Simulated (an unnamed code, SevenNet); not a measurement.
For PdS (P4₂/m, No. 84), the machine-learned potential SevenNet-0 (trained on PBE and PBE+U data) gives:

```
Quantity               Value
-------------------  -------
lattice parameter a  6.517 Å
c axis length        6.703 Å
```

Question: What does PBEsol (plane waves, PAW; the unnamed code) give for the same quantities?

Answer: 
- lattice constant a: 6.404 Å (decreases by 1.7 %)
- lattice parameter c: 6.579 Å (shrinks by 1.8 %)

Changes are worked out from the printed values.

Unless a cell is named, each level is at its own relaxed cell (SevenNet-0 17.79, PBEsol 16.86 Å³/atom).

The unnamed code's density-functional and Hartree–Fock values are scalar-relativistic unless marked +SOC, with PAW data made under PBE.
